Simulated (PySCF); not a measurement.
Compound: nitroaniline, C₆H₆N₂O₂.
Numbering: `[NH2:1][c:2]1[cH:3][cH:4][c:5]([N+:6](=[O:7])[O-:8])[cH:9][cH:10]1` (hydrogens: H11, H12 on N1; H13 on C3; H14 on C4; H15 on C9; H16 on C10)

The same species was optimised twice, with GFN2-xTB and with PBE0-D3(BJ)/def2-SVP (PySCF), and the same property calculations (PySCF, gas phase) were run on both structures.

| coordinate | GFN2-xTB | PBE0-D3(BJ)/def2-SVP | change |
| --- | --- | --- | --- |
| C5–N6 (Å) | 1.425 | 1.453 | +0.028 |
| C9–C10 (Å) | 1.373 | 1.383 | +0.010 |
| C3–C4 (Å) | 1.373 | 1.383 | +0.010 |
| C2–C10 (Å) | 1.404 | 1.412 | +0.008 |
| C2–C3 (Å) | 1.404 | 1.412 | +0.008 |
| N1–C2 (Å) | 1.357 | 1.361 | +0.004 |
| N6=O7 (Å) | 1.218 | 1.214 | -0.004 |
| N6–O8 (Å) | 1.218 | 1.214 | -0.004 |
| C4–C5 (Å) | 1.395 | 1.394 | -0.001 |
| C5–C9 (Å) | 1.395 | 1.394 | -0.001 |
| O7–N6–O8 (°) | 124.1 | 124.6 | +0.5 |
| C3–C2–C10 (°) | 118.9 | 118.4 | -0.5 |
| C4–C5–C9 (°) | 120.4 | 120.9 | +0.5 |
| C5–N6–O7 (°) | 118.0 | 117.7 | -0.3 |
| N1–C2–C10 (°) | 120.5 | 120.8 | +0.3 |
| C5–N6–O8 (°) | 118.0 | 117.7 | -0.3 |
| N1–C2–C3 (°) | 120.5 | 120.8 | +0.3 |
| N6–C5–C9 (°) | 119.8 | 119.6 | -0.2 |
| C4–C5–N6–O7 (°) | -178 | 180 | -2 |

Rotational constants: A = 3974, B = 839.0, C = 692.9 MHz (GFN2-xTB) against A = 3955, B = 827.1, C = 684.1 MHz (PBE0-D3(BJ)/def2-SVP).

On the GFN2-xTB structure: HOMO (eV) -6.69 [PBE0/pcSseg-1]; LUMO (eV) -1.99 [PBE0/pcSseg-1]; dipole (D) 7.62 [PBE0/pcSseg-1]; GIAO shielding of N1 (ppm) 182.6 [PBE0/pcSseg-1]; GIAO shielding of C2 (ppm) 30.9 [PBE0/pcSseg-1]; GIAO shielding of C3/C10 (mean) (ppm) 72.6 [PBE0/pcSseg-1]; GIAO shielding of C4/C9 (mean) (ppm) 51.6 [PBE0/pcSseg-1]; GIAO shielding of C5 (ppm) 45.6 [PBE0/pcSseg-1]; GIAO shielding of N6 (ppm) -126.7 [PBE0/pcSseg-1]; GIAO shielding of O7/O8 (mean) (ppm) -270.4 [PBE0/pcSseg-1].

Q: What do these properties become on the PBE0-D3(BJ)/def2-SVP structure?

A: 
```csv
property,level,on GFN2-xTB,on PBE0-D3(BJ)/def2-SVP,change
HOMO (eV),PBE0/pcSseg-1,-6.69,-6.68,+0.01
LUMO (eV),PBE0/pcSseg-1,-1.99,-1.95,+0.04
dipole (D),PBE0/pcSseg-1,7.62,7.42,-0.20
"energy, GFN2-xTB geometry as zero (kcal/mol)",PBE0/pcSseg-1,0.0,-0.3,-0.3
GIAO shielding of N1 (ppm),PBE0/pcSseg-1,182.6,182.3,-0.3
GIAO shielding of C2 (ppm),PBE0/pcSseg-1,30.9,29.7,-1.2
GIAO shielding of C3/C10 (mean) (ppm),PBE0/pcSseg-1,72.6,70.4,-2.2
GIAO shielding of C4/C9 (mean) (ppm),PBE0/pcSseg-1,51.6,51.2,-0.4
GIAO shielding of C5 (ppm),PBE0/pcSseg-1,45.6,41.7,-3.9
GIAO shielding of N6 (ppm),PBE0/pcSseg-1,-126.7,-126.7,0.0
GIAO shielding of O7/O8 (mean) (ppm),PBE0/pcSseg-1,-270.4,-265.8,+4.6
```

The heavy atoms differ by 0.019 Å rms after alignment. Among bonds between heavy atoms C5–N6 changes most (+0.028 Å). Changes are differences of the printed values. Neither structure is proved a minimum here.

The values belong to the conformer `[NH2:1][c:2]1[cH:3][cH:4][c:5]([N+:6](=[O:7])[O-:8])[cH:9][cH:10]1`: C4–C5–N6–O7 180°, H–N1–C2–C3 -170°, H–N1–C2–C3 -11°.

Wall time of the runs with 16 atoms in the input: PBE0/pcSseg-1 NMR shielding (2 runs), 32 to 37 s each; PBE0-D3(BJ)/def2-SVP geometry optimisation, 4.4 min. They ran on one thread of Arm Neoverse V1 (where recorded). Each time covers all that its run computed. Some hosts were shared with other jobs, which can slow a run.
